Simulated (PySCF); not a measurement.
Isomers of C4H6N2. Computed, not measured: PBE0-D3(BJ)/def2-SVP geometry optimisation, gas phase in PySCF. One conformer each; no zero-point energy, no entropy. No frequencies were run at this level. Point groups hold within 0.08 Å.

Problem. Order them by energy at this level, lowest first, and give relative energies in kcal/mol.
A. `Cc1ncc[nH]1`
B. `[CH2:1]=[CH:2]/[N:3]=[CH:4]\[N:5]=[CH2:6]` with C1–C2–N3–C4 -168°, N3–C4–N5–C6 81°

Solution. A (0.0), B (56.1).

As drawn, the lower has an aromatic ring and an N–H bond, which the higher lacks; the higher has a C=N bond and a C=C bond outside aromatic rings, which the lower lacks.

| SMILES | E (Eh) | E rel (kcal/mol) | dipole (D) | point group | A, B, C (MHz) |
| --- | --- | --- | --- | --- | --- |
| Cc1ncc[nH]1 | -265.05153 | 0.0 | 3.68 | Cs | 8939, 3622, 2620 |
| C=C/N=C\N=C | -264.96210 | 56.1 | 2.72 | C1 | 9182, 2225, 1889 |

Of two timed runs behind this (PBE0-D3(BJ)/def2-SVP geometry optimisation; inputs of 12 atoms), the shorter took 24 s of wall time and the longer 76 s, on one thread (processor not recorded).
